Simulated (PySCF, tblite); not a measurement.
# dimethoxymethane (C3H8O2): a rotation path, then NMR shifts and spin-spin couplings on frames

Aim: move dimethoxymethane (C3H8O2) (`COCOC`) away from its starting geometry and see how NMR shifts and spin-spin couplings follow the geometry.

Programs: tblite 0.8.0 and PySCF 2.14.0, with density-fitted response routines of our own. Each step states its level of theory. These are calculated values for one molecule in the gas phase, unless marked as measured. Atoms count from 0, in the outputs and in this text.

## Step 1: Starting geometry

13 atoms, charge 0, multiplicity 1; geometry from: GFN2-xTB.

Bonds of the start (Å): C0–O1 1.41, O1–C2 1.39, C2–O3 1.39, O3–C4 1.41, C0–H5 1.10, C0–H6 1.09, C0–H7 1.09, C2–H8 1.10, C2–H9 1.10, C4–H10 1.10, C4–H11 1.09, C4–H12 1.09.

## Step 2: A band between two rotamers with GFN2-xTB

Job settings and geometry (Å):

```
{"job": {"kind": "neb", "xc": "GFN2-xTB", "basis": "xTB", "atoms": [3, 2, 1, 0], "turn": 120}, "charge": 0, "multiplicity": 1}
C     -1.849953    -0.305064    -0.165313
O     -0.922109     0.371916     0.657779
C      0.091059     1.013426    -0.052820
O      0.967499     0.147146    -0.704117
C      1.766120    -0.617198     0.175747
H     -2.358983     0.400161    -0.832137
H     -2.572423    -0.767662     0.503445
H     -1.358324    -1.072596    -0.770237
H      0.619750     1.628769     0.691503
H     -0.324655     1.653192    -0.846387
H      2.397383     0.035818     0.789031
H      1.150496    -1.235580     0.835312
H      2.389753    -1.251840    -0.449679
```

Level: GFN2-xTB climbing-image nudged elastic band, gas phase.

Started as:

```console
$ OMP_NUM_THREADS=1 python probes_run.py task.json out
```

One launch serves the whole session: the jobs run in the order shown.

Output:

```text
image   E - E0 / eV
  0      -0.0000
  1       0.0184
  2       0.0631
  3       0.1481
  4       0.2875
  5       0.2458
  6       0.1933
  7       0.1793
  8       0.1750
```

Hardware: 1 thread, shared host.

The final band, with the dihedral O3–C2–O1–C0:

```
image  dihedral (°)  energy (eV)  energy (kcal/mol)
    0           -67        0.000                0.0
    1           -59        0.018                0.4
    2           -52        0.063                1.5
    3           -36        0.148                3.4
    4             9        0.287                6.6
    5            36        0.246                5.7
    6            56        0.193                4.5
    7            67        0.179                4.1
    8            75        0.175                4.0
```

## Step 3: NMR shieldings: image 0, PBE0/pcSseg-1

Job settings and geometry (Å):

```
{"job": {"kind": "nmr", "xc": "PBE0", "basis": "pcSseg-1", "pop": false}, "charge": 0, "multiplicity": 1}
C     -1.850000    -0.305100    -0.165300
O     -0.922100     0.371900     0.657800
C      0.091100     1.013400    -0.052800
O      0.967500     0.147100    -0.704100
C      1.766100    -0.617200     0.175700
H     -2.359000     0.400200    -0.832100
H     -2.572400    -0.767700     0.503400
H     -1.358300    -1.072600    -0.770200
H      0.619800     1.628800     0.691500
H     -0.324700     1.653200    -0.846400
H      2.397400     0.035800     0.789000
H      1.150500    -1.235600     0.835300
H      2.389800    -1.251800    -0.449700
```

With the program's defaults for keys left out, this is: GIAO PBE0/pcSseg-1 NMR shielding, non-relativistic, gas phase.

Output:

```text
coarse grid: 10392 points
cycle   1  E = -269.0824797861  dE =  5.214e-01  |g| = 6.811e-01  |ddm| = 2.895e+00
cycle   2  E = -269.0106368393  dE =  7.184e-02  |g| = 9.427e-01  |ddm| = 1.074e+00
cycle   3  E = -269.1646174719  dE = -1.540e-01  |g| = 5.439e-02  |ddm| = 6.557e-01
cycle   4  E = -269.1650939727  dE = -4.765e-04  |g| = 1.637e-02  |ddm| = 3.385e-02
cycle   5  E = -269.1651500702  dE = -5.610e-05  |g| = 5.948e-03  |ddm| = 1.399e-02
cycle   6  E = -269.1651578275  dE = -7.757e-06  |g| = 6.384e-04  |ddm| = 3.914e-03
final grid: 99016 points
cycle   7  E = -269.2162469323  dE = -2.037e-05  |g| = 1.327e-02  |ddm| = 1.875e-02
cycle   8  E = -269.2162213957  dE =  2.554e-05  |g| = 1.812e-02  |ddm| = 1.545e-02
cycle   9  E = -269.2162784573  dE = -5.706e-05  |g| = 1.093e-03  |ddm| = 9.250e-03
cycle  10  E = -269.2162787233  dE = -2.659e-07  |g| = 7.858e-05  |ddm| = 9.096e-04
cycle  11  E = -269.2162787245  dE = -1.235e-09  |g| = 2.867e-05  |ddm| = 7.572e-05
cycle  12  E = -269.2162787246  dE = -1.319e-10  |g| = 1.464e-05  |ddm| = 2.789e-05
converged SCF energy = -269.2162787246

GIAO shielding tensors (ppm)
atom      isotropic    diamagn.    paramagn.     s11        s22        s33       span
  0 C      130.230     245.464    -115.234     93.697    114.033    182.961     89.265
  1 O      288.848     396.910    -108.062    236.780    304.350    325.414     88.634
  2 C       85.517     243.170    -157.653     58.651     87.768    110.132     51.482
  3 O      288.945     396.842    -107.897    236.878    304.578    325.381     88.503
  4 C      130.254     245.483    -115.230     93.702    114.059    183.001     89.299
  5 H       28.741      29.207      -0.465     25.029     26.498     34.696      9.667
  6 H       28.082      28.923      -0.842     24.292     25.980     33.973      9.681
  7 H       27.909      30.624      -2.715     23.346     26.984     33.398     10.052
  8 H       26.954      30.021      -3.067     22.216     27.054     31.592      9.376
  9 H       26.956      30.005      -3.049     22.214     27.058     31.596      9.382
 10 H       28.743      29.226      -0.483     25.033     26.499     34.699      9.666
 11 H       27.914      30.650      -2.737     23.351     26.982     33.408     10.057
 12 H       28.084      28.916      -0.832     24.292     25.981     33.979      9.687
```

Wall time 24 s (1 thread, shared host).

Shifts follow as δ = σ(reference) − σ, with reference shieldings (ppm) from runs at the same level and on the same kind of geometry: 1H TMS 31.72, 13C TMS 186.9, 17O H2O 336.1. The references are single molecules in the gas phase, so shifts against H2O, NH3, PH3, H3PO4 or CFCl3 are not on the usual liquid scales and can be off by tens of ppm. Each atom is listed at this fixed geometry, with no averaging over motion; a spectrum would average atoms that exchange fast.

```
atoms                                    environment  σ (ppm)  δ (ppm)
   C2                 sp3 carbon bearing two oxygens     85.5    101.4
   C0                      methyl carbon bonded to O    130.2     56.7
   C4                      methyl carbon bonded to O    130.3     56.7
   H8  hydrogen on an sp3 carbon bearing two oxygens    26.95     4.76
   H9  hydrogen on an sp3 carbon bearing two oxygens    26.96     4.76
   H7        hydrogen on a methyl carbon bonded to O    27.91     3.81
  H11        hydrogen on a methyl carbon bonded to O    27.91     3.80
   H6        hydrogen on a methyl carbon bonded to O    28.08     3.64
  H12        hydrogen on a methyl carbon bonded to O    28.08     3.63
   H5        hydrogen on a methyl carbon bonded to O    28.74     2.98
  H10        hydrogen on a methyl carbon bonded to O    28.74     2.97
   O1                                   ether oxygen    288.8     47.2
   O3                                   ether oxygen    288.9     47.1
```

## Step 4: J couplings: image 0, B3LYP/pcJ-1

Settings changed since step 3:

```diff
@@ -1,2 +1,2 @@
-{"job": {"kind": "nmr", "xc": "PBE0", "basis": "pcSseg-1", "pop": false}, "charge": 0, "multiplicity": 1}
+{"job": {"kind": "j", "xc": "B3LYP", "basis": "pcJ-1"}, "charge": 0, "multiplicity": 1}
 C     -1.850000    -0.305100    -0.165300
```

Method: B3LYP/pcJ-1 indirect spin-spin coupling, non-relativistic, gas phase.

Output:

```text
coarse grid: 10392 points
cycle   1  E = -269.4066874514  dE =  4.738e-01  |g| = 7.725e-01  |ddm| = 2.616e+00
cycle   2  E = -269.2780172262  dE =  1.287e-01  |g| = 1.163e+00  |ddm| = 1.338e+00
cycle   3  E = -269.5080145218  dE = -2.300e-01  |g| = 7.177e-02  |ddm| = 8.659e-01
cycle   4  E = -269.5087654502  dE = -7.509e-04  |g| = 2.739e-02  |ddm| = 4.618e-02
cycle   5  E = -269.5089231741  dE = -1.577e-04  |g| = 8.227e-03  |ddm| = 2.081e-02
cycle   6  E = -269.5089373615  dE = -1.419e-05  |g| = 9.336e-04  |ddm| = 5.160e-03
cycle   7  E = -269.5089375152  dE = -1.537e-07  |g| = 3.889e-04  |ddm| = 9.201e-04
final grid: 99016 points
cycle   8  E = -269.5687754886  dE = -1.392e-04  |g| = 8.250e-03  |ddm| = 1.563e-02
cycle   9  E = -269.5687669337  dE =  8.555e-06  |g| = 1.060e-02  |ddm| = 9.296e-03
cycle  10  E = -269.5687876227  dE = -2.069e-05  |g| = 1.149e-03  |ddm| = 5.386e-03
cycle  11  E = -269.5687877964  dE = -1.736e-07  |g| = 5.704e-04  |ddm| = 1.232e-03
cycle  12  E = -269.5687878623  dE = -6.590e-08  |g| = 2.612e-05  |ddm| = 4.266e-04
cycle  13  E = -269.5687878624  dE = -9.936e-11  |g| = 1.279e-05  |ddm| = 2.484e-05
converged SCF energy = -269.5687878624

Indirect spin-spin couplings (Hz)
  i      j    bonds     total        FC       PSO       DSO        SD
  0 C    1 O    1     23.268    24.162    -0.784    -0.110         -
  0 C    2 C    2     -2.348    -2.062    -0.258    -0.028         -
  0 C    3 O    3     -0.061    -0.074     0.011     0.002         -
  0 C    5 H    1    142.082   141.037     0.268     0.778         -
  0 C    6 H    1    149.805   148.841     0.235     0.730         -
  0 C    7 H    1    147.261   146.269     0.191     0.801         -
  0 C    8 H    3     10.188    10.258     0.569    -0.639         -
  0 C    9 H    3      5.097     5.055     0.028     0.014         -
  1 O    2 C    1     28.298    26.268     2.173    -0.143         -
  1 O    4 C    3     -0.055    -0.069     0.011     0.002         -
  1 O    5 H    2     -3.052    -2.414    -0.781     0.142         -
  1 O    6 H    2    -13.589   -12.856    -0.803     0.070         -
  1 O    7 H    2     -2.981    -2.316    -0.797     0.133         -
  1 O    8 H    2    -19.759   -19.789     0.009     0.022         -
  1 O    9 H    2     -2.154    -2.238    -0.047     0.130         -
  1 O   10 H    4     -0.447    -0.378    -0.143     0.073         -
  2 C    3 O    1     28.306    26.272     2.176    -0.143         -
  2 C    4 C    2     -2.347    -2.061    -0.259    -0.028         -
  2 C    5 H    3      1.969     2.026    -0.070     0.013         -
  2 C    6 H    3     11.616    11.682     0.529    -0.595         -
  2 C    7 H    3      2.185     2.294    -0.088    -0.020         -
  2 C    8 H    1    165.170   164.433    -0.456     1.194         -
  2 C    9 H    1    165.068   164.330    -0.456     1.194         -
  2 C   10 H    3      1.988     2.045    -0.070     0.013         -
  2 C   11 H    3      2.176     2.285    -0.088    -0.021         -
  2 C   12 H    3     11.636    11.702     0.529    -0.595         -
  3 O    4 C    1     23.247    24.138    -0.781    -0.110         -
  3 O    5 H    4     -0.447    -0.378    -0.143     0.073         -
  3 O    8 H    2     -2.141    -2.223    -0.048     0.131         -
  3 O    9 H    2    -19.770   -19.801     0.009     0.022         -
  3 O   10 H    2     -3.046    -2.406    -0.782     0.142         -
  3 O   11 H    2     -2.985    -2.321    -0.797     0.133         -
  3 O   12 H    2    -13.594   -12.861    -0.802     0.070         -
  4 C    8 H    3      5.112     5.070     0.027     0.015         -
  4 C    9 H    3     10.198    10.268     0.569    -0.639         -
  4 C   10 H    1    142.084   141.038     0.268     0.778         -
  4 C   11 H    1    147.195   146.202     0.192     0.801         -
  4 C   12 H    1    149.698   148.732     0.236     0.730         -
  5 H    6 H    2    -11.636   -11.612     2.631    -2.655         -
  5 H    7 H    2     -9.348    -9.390     2.397    -2.355         -
  5 H    8 H    4     -0.670    -0.513     1.584    -1.740         -
  5 H    9 H    4      0.237     0.168    -1.591     1.660         -
  6 H    7 H    2    -11.209   -11.207     2.585    -2.587         -
  6 H    8 H    4      0.439     0.552     1.962    -2.075         -
  6 H    9 H    4     -0.499    -0.348     1.765    -1.916         -
  7 H    8 H    4     -0.967    -0.773     1.992    -2.186         -
  7 H    9 H    4      0.371     0.506     0.330    -0.465         -
  8 H    9 H    2     -8.203    -8.283     2.038    -1.957         -
  8 H   10 H    4      0.233     0.164    -1.591     1.660         -
  8 H   11 H    4      0.370     0.505     0.331    -0.466         -
  8 H   12 H    4     -0.498    -0.347     1.765    -1.916         -
  9 H   10 H    4     -0.666    -0.510     1.584    -1.740         -
  9 H   11 H    4     -0.967    -0.773     1.993    -2.187         -
  9 H   12 H    4      0.441     0.555     1.962    -2.076         -
 10 H   11 H    2     -9.354    -9.397     2.397    -2.355         -
 10 H   12 H    2    -11.650   -11.626     2.631    -2.655         -
 11 H   12 H    2    -11.240   -11.239     2.584    -2.586         -
```

Wall time 48 s (1 thread, shared host).

A choice of the couplings up to four bonds, sorted by the number of bonds; isotopes 13C, 1H, 17O:

```
   pair  bonds  J (Hz)  Fermi contact (Hz)  dihedral (°)
  C2–H8      1   165.2               164.4             –
  C2–H9      1   165.1               164.3             –
  C0–H6      1   149.8               148.8             –
 C4–H12      1   149.7               148.7             –
  C0–H7      1   147.3               146.3             –
 C4–H11      1   147.2               146.2             –
 C4–H10      1   142.1               141.0             –
  C0–H5      1   142.1               141.0             –
  C2–O3      1    28.3                26.3             –
  O3–H9      2   -19.8               -19.8             –
  O1–H8      2   -19.8               -19.8             –
 O3–H12      2   -13.6               -12.9             –
  O1–H6      2   -13.6               -12.9             –
H10–H12      2   -11.7               -11.6             –
  H5–H6      2   -11.6               -11.6             –
H11–H12      2   -11.2               -11.2             –
  H6–H7      2   -11.2               -11.2             –
H10–H11      2    -9.4                -9.4             –
 C2–H12      3    11.6                11.7           179
  C2–H6      3    11.6                11.7           179
  C4–H9      3    10.2                10.3           170
  C0–H8      3    10.2                10.3           170
  C4–H8      3     5.1                 5.1            51
  C0–H9      3     5.1                 5.1            51
  C2–H7      3     2.2                 2.3            60
 C2–H11      3     2.2                 2.3            60
 C2–H10      3     2.0                 2.0           -61
```

The spin-dipole term was not solved, so all couplings lack that part.

The response was solved for the nuclei of C, H alone, so couplings that need other nuclei can be missing.

Quadrupole couplings from the field gradients of the same density:

```
atom  isotope  eQq/h (MHz)     η
  O1      17O        -11.6  0.89
  O3      17O        -11.6  0.89
```

## Step 5: Nuclear shieldings: image 2, PBE0/pcSseg-1

Job settings and geometry (Å):

```
{"job": {"kind": "nmr", "xc": "PBE0", "basis": "pcSseg-1", "pop": false}, "charge": 0, "multiplicity": 1}
C     -1.734200    -0.393200    -0.114400
O     -0.951200     0.455500     0.705600
C      0.069600     1.124000     0.028500
O      0.903400     0.299000    -0.720100
C      1.661900    -0.607900     0.052500
H     -1.784800    -0.013600    -1.137400
H     -2.732400    -0.427300     0.319400
H     -1.315500    -1.404000    -0.135900
H      0.625500     1.659800     0.814000
H     -0.340000     1.844500    -0.698200
H      2.312800    -0.072400     0.751900
H      1.017800    -1.286600     0.619400
H      2.262700    -1.177300    -0.653000
```

Method: GIAO PBE0/pcSseg-1 NMR shielding, non-relativistic, gas phase.

Output:

```text
coarse grid: 10392 points
cycle   1  E = -269.0797660027  dE =  5.235e-01  |g| = 6.821e-01  |ddm| = 2.893e+00
cycle   2  E = -269.0103777357  dE =  6.939e-02  |g| = 9.367e-01  |ddm| = 1.070e+00
cycle   3  E = -269.1619711447  dE = -1.516e-01  |g| = 5.410e-02  |ddm| = 6.476e-01
cycle   4  E = -269.1624462817  dE = -4.751e-04  |g| = 1.550e-02  |ddm| = 3.351e-02
cycle   5  E = -269.1624955809  dE = -4.930e-05  |g| = 6.007e-03  |ddm| = 1.353e-02
cycle   6  E = -269.1625035059  dE = -7.925e-06  |g| = 6.521e-04  |ddm| = 4.022e-03
final grid: 99016 points
cycle   7  E = -269.2139916351  dE = -2.599e-05  |g| = 1.294e-02  |ddm| = 2.124e-02
cycle   8  E = -269.2139682859  dE =  2.335e-05  |g| = 1.753e-02  |ddm| = 1.512e-02
cycle   9  E = -269.2140220215  dE = -5.374e-05  |g| = 1.087e-03  |ddm| = 8.928e-03
cycle  10  E = -269.2140222818  dE = -2.602e-07  |g| = 9.532e-05  |ddm| = 9.176e-04
cycle  11  E = -269.2140222835  dE = -1.708e-09  |g| = 4.204e-05  |ddm| = 1.010e-04
cycle  12  E = -269.2140222837  dE = -2.629e-10  |g| = 2.110e-05  |ddm| = 3.803e-05
converged SCF energy = -269.2140222837

GIAO shielding tensors (ppm)
atom      isotropic    diamagn.    paramagn.     s11        s22        s33       span
  0 C      130.286     245.413    -115.126     98.237    110.117    182.504     84.266
  1 O      293.975     396.867    -102.892    244.684    294.294    342.946     98.262
  2 C       85.734     242.717    -156.983     61.468     86.280    109.454     47.987
  3 O      283.982     397.043    -113.061    229.609    293.930    328.407     98.799
  4 C      130.050     245.722    -115.672     94.003    113.145    183.002     88.999
  5 H       28.570      30.000      -1.430     25.470     26.454     33.787      8.317
  6 H       28.001      28.646      -0.645     24.039     25.807     34.157     10.119
  7 H       28.121      30.662      -2.541     23.824     26.823     33.716      9.892
  8 H       26.972      29.740      -2.768     22.480     26.735     31.702      9.222
  9 H       26.804      29.592      -2.788     21.540     26.985     31.888     10.348
 10 H       28.685      29.335      -0.650     24.996     26.462     34.598      9.602
 11 H       27.988      30.984      -2.996     23.440     27.139     33.386      9.946
 12 H       28.019      29.060      -1.040     24.271     25.796     33.991      9.720
```

It took 22 s on 1 thread, shared host.

Key values: δ C2 101.2, C4 56.9, C0 56.6, O3 52.1, H9 4.91, H8 4.74 ppm.

[end of part 1 of 3]
